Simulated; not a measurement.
**One shape, several levels: triplet PH3**

Wanted: a comparison of 3 runs (U-wB97X/aug-cc-pVTZ, RPA@PBE/aug-cc-pVTZ, UBCCD(T)/aug-cc-pVTZ) of triplet PH3. 

The calculation is run with an electronic-structure code.

34 further runs of the same task are left out: 34 set aside as unsound or not needed.

## (1) The structure to begin with

PH3: 4 atoms, total charge 0, spin state triplet. SMILES of the parent species: `P`. The coordinates come from a PBE0-D4/def2-TZVP relaxation. That shape belongs to the parent species and isn't relaxed for this state.

Bond lengths: P1–H2 1.420 Å, P1–H3 1.420 Å, P1–H4 1.420 Å. Angles: H2–P1–H3 93.1°, H2–P1–H4 93.1°, H3–P1–H4 93.1°.

## (2) The energy at U-wB97X/aug-cc-pVTZ (run 1)

The input, job.yaml:

```yaml
crystal:
  periodic: [false, false, false]
  atoms:
    - symbol: P
      position_ang: [0.346000, -0.326500, -0.332800]
    - symbol: H
      position_ang: [0.630900, -0.034000, 1.027000]
    - symbol: H
      position_ang: [-1.005500, -0.663000, -0.057200]
    - symbol: H
      position_ang: [0.028700, 1.023500, -0.636900]
basis:
  gaussian: {orbitals: aug-cc-pVTZ}
magnetization: {spin_polarized: true, initial_magnetization: 2}
hamiltonian: {xc: {name: wB97X}}
output: {orbitals: {seedname: orbitals}}
accuracy: high
```

Started as:

```console
$ dft run job.yaml --threads 1 --pin off --max-ram 3480MiB --events-out events.jsonl --progress --plain --runs-dir runs
```

The log of the run:

```text
Warning: RAYON_NUM_THREADS=1 ignored (pool sized by the plan → 1); use --threads N
Functional definition: wB97X
  name "wB97X"
  parameter omega = 0.3/bohr
  parameter cx = 0.157706
  parameter cx1 = 0.726479
  parameter cx2 = 1.04760
  parameter cx3 = -5.70635
  parameter cx4 = 13.2794
  parameter css1 = -4.33879
  parameter css2 = 18.2308
  parameter css3 = -31.7430
  parameter css4 = 17.2901
  parameter cos1 = 2.37031
  parameter cos2 = -11.3995
  parameter cos3 = 6.58405
  parameter cos4 = -3.78132
  exchange = spin_sum(e_x_unif_sr(omega)*poly(b97_u_x, 1 - cx, cx1, cx2, cx3, cx4)) + cx*exact_x_sr(omega)
      + exact_x_lr(omega)
  correlation = spin_sum(e_c_pw_same_spin*poly(b97_u_same, 1, css1, css2, css3, css4))
      + integral(e_c_pw_opposite_spin*poly(b97_u_opposite, 1, cos1, cos2, cos3, cos4))
1842 factors; integrals over basis functions are off by at most 3.1e-9 eV
393 factors; integrals over basis functions are off by at most 2.1e-9 eV
mean field evaluation 1: about -9330.9095 eV, gradient 6.9e0 eV
mean field evaluation 2: about -9331.3296 eV, gradient 2.1e0 eV
mean field evaluation 4: about -9331.3794 eV, gradient 8.4e-1 eV
mean field evaluation 8: about -9331.4632 eV, gradient 1.6e-1 eV
mean field evaluation 16: about -9331.4648 eV, gradient 1.1e-2 eV
mean field evaluation 32: about -9331.4674 eV, gradient 5.2e-3 eV
mean field evaluation 64: about -9331.4670 eV, gradient 5.3e-3 eV
mean field evaluation 96: about -9331.4671 eV, gradient 7.5e-6 eV
mean field -9331.46743102 eV, -342.9251029943 hartree, gradient 5.4e-8 eV, S^2 2.004824; 4 other end points of the search recorded, 0 dependent functions left out
reference -9331.46743079 eV, -342.9251029859 hartree; 10, 8 occupied and 109, 111 virtual orbitals, 1842 factors
Total energy: -9331.46743079 eV, -342.9251029859 hartree
```

Run time: 2.4 min. Hardware: 1 thread of Intel Xeon Platinum 8488C (Sapphire Rapids), shared host; peak memory 0.69 GiB.

## (3) A single-point energy at RPA@PBE/aug-cc-pVTZ (run 2)

The input, in.yaml:

```yaml
crystal:
  periodic: [false, false, false]
  atoms:
    - symbol: P
      position_ang: [0.346000, -0.326500, -0.332800]
    - symbol: H
      position_ang: [0.630900, -0.034000, 1.027000]
    - symbol: H
      position_ang: [-1.005500, -0.663000, -0.057200]
    - symbol: H
      position_ang: [0.028700, 1.023500, -0.636900]
basis:
  gaussian:
    orbitals: aug-cc-pVTZ
magnetization:
  spin_polarized: true
  initial_magnetization: 2
hamiltonian:
  xc: {name: PBE}
correlation:
  method: rpa
  frozen_orbitals: {H: 0, P: 5}
accuracy: high
```

Started as:

```console
$ dft run in.yaml --threads 1 --pin off --max-ram 3480MiB --events-out events.jsonl --progress --plain --runs-dir runs
```

The log of the run:

```text
Warning: RAYON_NUM_THREADS=1 ignored (pool sized by the plan → 1); use --threads N
Functional definition: PBE
  name "PBE"
  parameter kappa = 0.804
  parameter beta = 0.06672455060314922
  exchange = pbe_x(kappa = kappa, mu = beta*pi^2/3)
  correlation = pbe_c(beta = beta)
1842 factors; integrals over basis functions are off by at most 3.1e-9 eV
mean field evaluation 1: about -9325.9316 eV, gradient 1.3e1 eV
mean field evaluation 2: about -9325.9298 eV, gradient 1.3e1 eV
mean field evaluation 4: about -9327.2699 eV, gradient 3.1e0 eV
mean field evaluation 8: about -9327.3760 eV, gradient 2.5e-1 eV
mean field evaluation 16: about -9327.3768 eV, gradient 2.3e-3 eV
mean field evaluation 32: about -9327.3768 eV, gradient 1.6e-8 eV
mean field evaluation 64: about -9327.3767 eV, gradient 7.1e-3 eV
mean field evaluation 96: about -9327.3670 eV, gradient 1.7e-2 eV
mean field evaluation 128: about -9327.3712 eV, gradient 1.3e-1 eV
mean field evaluation 160: about -9327.3756 eV, gradient 1.6e-1 eV
mean field -9327.37709064 eV, -342.7747857577 hartree, gradient 1.4e-8 eV, S^2 2.005192; 14 other end points of the search recorded, 0 dependent functions left out
5 core orbitals not correlated: weight in the atoms' cores, before any rotation towards them, 1.000 or more for the frozen orbitals, at most 0.000 for the correlated occupied ones
reference -9313.72188400 eV, -342.2729661695 hartree; 5, 3 occupied and 109, 111 virtual orbitals, 1842 factors
Total energy: -9322.59237459 eV, -342.5989506860 hartree
```

It took 32 s on 1 thread of Intel Xeon Platinum 8488C (Sapphire Rapids), shared host; peak memory 0.46 GiB.

## (4) The energy at UBCCD(T)/aug-cc-pVTZ (run 3)

The input, in.yaml:

```yaml
crystal:
  periodic: [false, false, false]
  atoms:
    - {symbol: P, position_ang: [0.346000, -0.326500, -0.332800]}
    - {symbol: H, position_ang: [0.630900, -0.034000, 1.027000]}
    - {symbol: H, position_ang: [-1.005500, -0.663000, -0.057200]}
    - {symbol: H, position_ang: [0.028700, 1.023500, -0.636900]}
basis:
  gaussian:
    orbitals: aug-cc-pVTZ
magnetization:
  spin_polarized: true
  initial_magnetization: 2
correlation:
  method: bccd_t
  frozen_orbitals: {H: 0, P: 5}
accuracy: high
scf:
  omitted_lower_state_checks: [cluster_reference, increment]
```

Started as:

```console
$ dft run in.yaml --threads 1 --pin off --max-ram 3480MiB --events-out events.jsonl --progress --plain --runs-dir runs
```

The log of the run:

```text
Warning: RAYON_NUM_THREADS=1 ignored (pool sized by the plan → 1); use --threads N
[... 16 lines left out ...]
5 core orbitals not correlated: weight in the atoms' cores, before any rotation towards them, 1.000 or more for the frozen orbitals, at most 0.000 for the correlated occupied ones
[... 46 lines left out ...]
Total energy: -9319.19747349 eV, -342.4741903720 hartree
Checks for a lower state left out: cluster_reference, increment
```

Wall time 83 s (1 thread of Intel Xeon Platinum 8488C (Sapphire Rapids), shared host); peak memory 3 GiB.

## (5) All runs side by side

| run | level | frozen core orbitals | energy (Eh) | ⟨S²⟩ | wall time |
| --- | --- | --- | --- | --- | --- |
| 1 | U-wB97X/aug-cc-pVTZ | – | -342.925103 | 2.005 | 2.4 min |
| 2 | RPA@PBE/aug-cc-pVTZ | 5 | -342.598951 | 2.005 | 32 s |
| 3 | UBCCD(T)/aug-cc-pVTZ | 5 | -342.474190 | 2.015 | 83 s |

## (6) Results

| quantity | value |
| --- | --- |
| run 3: total energy | -342.47419 Eh |
| run 3: correlation energy (5 core orbitals frozen) | -183.9 mEh |
| run 3: (T) correction | -6.35 mEh |
| run 3: ⟨S²⟩ of the reference determinant | 2.015 |

All runs together took 4.3 min, the longest 2.4 min.
